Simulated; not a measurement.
Debugging a ladder of methods at one geometry of C₄H₃O (charge +1), SMILES C#CCC#[O+] (the DFT code, driven from Python).

Script `run_methods.py`:
```python
"""One geometry of C4H3O(+), method by method."""

from pathlib import Path
import warnings

import dft as az
import numpy as np

params = {
    "basis_set": "cc-pVDZ",
    "charge": 1,
}

GEOMETRY = """
C     1.83860   -0.39670   -0.62140
C     0.74330   -0.32570   -0.12220
C    -0.58610   -0.24170    0.48530
C    -1.30220    0.91520   -0.05480
O    -1.85470    1.80670   -0.47070
H     2.79990   -0.45900   -1.05950
H    -0.48370   -0.13210    1.58460
H    -3.24001   -3.27281    0.72539
"""


def main() -> None:
    warnings.simplefilter("ignore", az.DeckWarning)

    c4h3o = az.Crystal.molecule()
    for line in GEOMETRY.strip().splitlines():
        symbol, *xyz = line.split()
        c4h3o = c4h3o.atom(symbol, [float(v) for v in xyz])

    model = c4h3o.calculation()
    model = model.basis(gaussian=params["basis_set"])
    model = model.charge(params["charge"])

    print("functional    E (Ha)        dipole (D)   HOMO (eV)  LUMO (eV)")
    for name in ["b3lyp", "blyp", "revpbe", "pbe"]:
        summary = model.functional(name).forces().orbitals().run(runs_dir="runs").report
        lines = Path(summary["orbitals_path"]).read_text().splitlines()
        field_of = lambda key: [line.split("=")[1].strip() for line in lines if line.startswith(key)]
        orbitals = [(27.211386 * float(e), s, float(n)) for e, s, n in zip(field_of("Ene="), field_of("Spin="), field_of("Occup="))]
        homo = max(e for e, _, n in orbitals if n > 0.5)
        lumo = min(e for e, _, n in orbitals if n < 0.5)
        dipole = 4.803205 * np.linalg.norm(summary["charge_distribution"]["dipole_moment_e_ang"])
        print(f"{name:10s} {summary['free_energy_ev'] / 27.211386246:14.6f} {dipole:9.3f} {homo:11.3f} {lumo:10.3f}")


if __name__ == "__main__":
    main()
```

```console
$ python run_methods.py
functional    E (Ha)        dipole (D)   HOMO (eV)  LUMO (eV)
b3lyp         -228.865206     4.649     -11.952    -11.176
blyp          -228.831482     3.949     -11.341    -11.203
revpbe        -228.838569     4.073     -11.445    -11.310
pbe           -228.614040     4.279     -11.467    -11.328
```

The script ran to its end, but the result can't be trusted. Why?

The fault: one atom is pulled far from the rest. The change:

```diff
--- before
+++ after
@@ -21,3 +21,3 @@
 H    -0.48370   -0.13210    1.58460
-H    -3.24001   -3.27281    0.72539
+H    -1.15510   -1.16680    0.25860
 """
```

After the fix:

Running `python run_methods.py` prints:
```text
functional    E (Ha)        dipole (D)   HOMO (eV)  LUMO (eV)
b3lyp         -229.064778     1.987     -13.117     -8.602
blyp          -229.003081     1.895     -11.961     -9.297
revpbe        -229.014347     1.907     -12.110     -9.345
pbe           -228.792543     1.911     -12.164     -9.431
```

Notes:
- Total energies depend on the basis set; only differences at equal settings carry meaning.
- The geometry is a force-field or estimated start, not a minimum of this method, and the basis set is short of its limit. A lower total doesn't mark the better method: functionals have no common bound, and MP2 and coupled cluster aren't variational.
- An ion's dipole depends on the origin; the program takes it about the centre of nuclear charge.
- b3lyp holds the VWN-RPA fit, as in Gaussian; the form of ORCA and Turbomole is b3lyp5.
- Levels such as HOMO and LUMO are orbital energies: with these approximate functionals they aren't the ionisation energy and electron affinity, and their gap isn't the fundamental gap.
- It ran for 9.6 s on 1 thread of Arm Neoverse V1, on a shared host, peak memory 0.21 GiB.
